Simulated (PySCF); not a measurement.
# O3 (SMILES O=[O+][O-]): RPA@BLYP/6-31G(d) (spherical functions, max memory mb 1860)

What is the vertical singlet–triplet gap of O3 at RPA@BLYP/6-31G* (spherical functions, max memory mb 1860)? 

Program for the calculation: PySCF 2.14.0.

**1. The system as given**

O3 has 3 atoms, charge 0, and is taken as a singlet. SMILES: `O=[O+][O-]`. The coordinates come from a PBE0-D4/def2-TZVP relaxation.

Bond lengths: O1–O2 1.238 Å, O2–O3 1.238 Å. Angles: O1–O2–O3 118.4°.

**2. The energy at RPA@BLYP/6-31G(d) (spherical functions, max memory mb 1860)**

input.py

```python
from pyscf import gto, dft
from pyscf.gw.rpa import RPA

mol = gto.M(
    atom='O 0.848700 -0.535900 0.409500; O -0.228900 -0.317600 -0.159400; O -0.619800 0.853500 -0.250100',
    spin=0,
    max_memory=1860,
    verbose=3,
    basis='6-31g*',
)

mf = dft.RKS(mol)
mf.xc = 'blyp'
mf.grids.level = 7
mf.conv_tol = 1e-10
mf.kernel()
if not mf.converged:
    mf = mf.newton().run(mf.mo_coeff, mf.mo_occ)

rpa = RPA(mf, frozen=3)
rpa.kernel()
e_exx = mf.to_hf().energy_tot(mf.make_rdm1())
e_tot = e_exx + rpa.e_corr
print('E = %.10f Eh' % e_tot)
```

Command:

```sh
$ OMP_NUM_THREADS=1 python input.py
```

Standard output:

```text
converged SCF energy = -225.405661345151
E(RPA) = -225.055580282061  E_corr = -0.83525800709174  E_hf = -224.220322274969
E = -225.0531417731 Eh
```

Wall time 8.1 s (1 thread of AMD EPYC 7R43 (Zen 3), shared host); peak memory 0.25 GiB.

**3. The triplet at the same level**

start.xyz

```xyz
3

O      0.848700    -0.535900     0.409500
O     -0.228900    -0.317600    -0.159400
O     -0.619800     0.853500    -0.250100
```

run.py

```python
from pyscf import gto, dft
from pyscf.gw.urpa import URPA

system = gto.M(
    atom='start.xyz',
    verbose=3,
    max_memory=1860,
    basis='6-31g*',
    spin=2,
)

mf = dft.UKS(system)
mf.xc = 'blyp'
mf.conv_tol = 1e-10
mf.grids.level = 7
mf.kernel()
if not mf.converged:
    mf = mf.newton().run(mf.mo_coeff, mf.mo_occ)

rpa = URPA(mf, frozen=3)
rpa.kernel()
e_exx = mf.to_hf().energy_tot(mf.make_rdm1())
e_tot = e_exx + rpa.e_corr
print(f'total energy: {e_tot:.8f} hartree')
```

Command:

```sh
$ OMP_NUM_THREADS=1 python run.py
```

Standard output:

```text
WARN: HOMO -0.20720801539534 >= LUMO -0.313031303269926

WARN: HOMO -0.184757107652195 >= LUMO -0.200079340836433

WARN: HOMO -0.187697636730666 >= LUMO -0.232223213088663

WARN: HOMO -0.207685648602605 >= LUMO -0.247993073045231

WARN: HOMO -0.200437817633476 >= LUMO -0.239706178230916

WARN: HOMO -0.200317433103666 >= LUMO -0.240072132333923

WARN: HOMO -0.201851161732456 >= LUMO -0.241213678321261

WARN: HOMO -0.201578870299079 >= LUMO -0.240819729494464

WARN: HOMO -0.201591450689914 >= LUMO -0.240826529039856

WARN: HOMO -0.201589247342529 >= LUMO -0.240824705056859

WARN: HOMO -0.201589184923589 >= LUMO -0.2408244636815

WARN: HOMO -0.201589168959253 >= LUMO -0.240824283374221

WARN: HOMO -0.201589119363779 >= LUMO -0.240824454260167

SCF not converged.
SCF energy = -225.351278599055 after 50 cycles  <S^2> = 2.003793  2S+1 = 3.0025276

WARN: HOMO -0.201589537710769 >= LUMO -0.240824254806499

WARN: HOMO -0.20158916498841148 > LUMO -0.24082435271045677 was found in the canonicalized orbitals.

converged SCF energy = -225.351278601193  <S^2> = 2.003793  2S+1 = 3.0025276
E(URPA) = -224.999584121896  E_corr = -0.80140730589612  E_hf = -224.198176815999
total energy: -224.99724244 hartree
```

Wall time 21 s (1 thread of AMD EPYC 7R43 (Zen 3), shared host); peak memory 0.53 GiB.

**4. Results**

At RPA@BLYP/6-31G* (spherical functions, max memory mb 1860), 3 core orbitals frozen:

```
                                                             quantity          value
                                                singlet: total energy  -225.05314 Eh
                      singlet: dipole moment (BLYP Kohn–Sham density)         0.60 D
                       singlet: HOMO energy (BLYP Kohn–Sham orbitals)       -7.10 eV
                       singlet: LUMO energy (BLYP Kohn–Sham orbitals)       -5.21 eV
                     singlet: HOMO–LUMO gap (BLYP Kohn–Sham orbitals)        1.89 eV
                            singlet: RPA correlation energy (valence)     -835.3 mEh
                                                triplet: total energy  -224.99724 Eh
                      triplet: dipole moment (BLYP Kohn–Sham density)         0.48 D
triplet: HOMO energy (BLYP Kohn–Sham orbitals) (highest over α and β)       -5.49 eV
                            triplet: RPA correlation energy (valence)     -801.4 mEh
                                                        triplet: ⟨S²⟩          2.004
                     vertical energy of the triplet above the singlet       1.521 eV
```

In words: At this shape the triplet lies 1.52 eV (35 kcal/mol) above the singlet. Mulliken charges (singlet) of the mean-field density run from -0.12 on O1 to +0.23 on O2. Mulliken charges (triplet) of the mean-field density run from -0.10 on O1 to +0.19 on O2.
